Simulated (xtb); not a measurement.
trifluoromethane (CHF3), SMILES FC(F)F. All values are semi-empirical tight-binding results from xtb (GFN2-xTB unless named), good for trends rather than for accurate numbers. Coordinates come from a GFN2-xTB optimisation.

Computed properties:
| Property | Result |
|---|---|
| point group as xtb finds it | C3v |
| orbital gap | 16.04 eV |
| dipole moment | 2.13 D |
| zero-point energy | 14.5 kcal/mol |
| G − E(el) at 298.15 K (modified RRHO) | -1.3 kcal/mol |
| static polarisability (D4 model) | 20.9 bohr³ |
| solvation energy, GFN2-xTB/ALPB(water) | -0.6 kcal/mol |
| solvation energy, GFN2-xTB/ALPB(thf) | -0.5 kcal/mol |

Computed IR lines (harmonic; lines under 4 % of the strongest left out, lines within 3 cm⁻¹ merged):
ν (cm⁻¹): 450 (w), 618 (w), 1055 (m), 1089 (vs), 1244 (m), 2896 (w) (against the strongest line: vs over 80 %, s over 45 %, m over 15 %, w over 4 %, vw less)
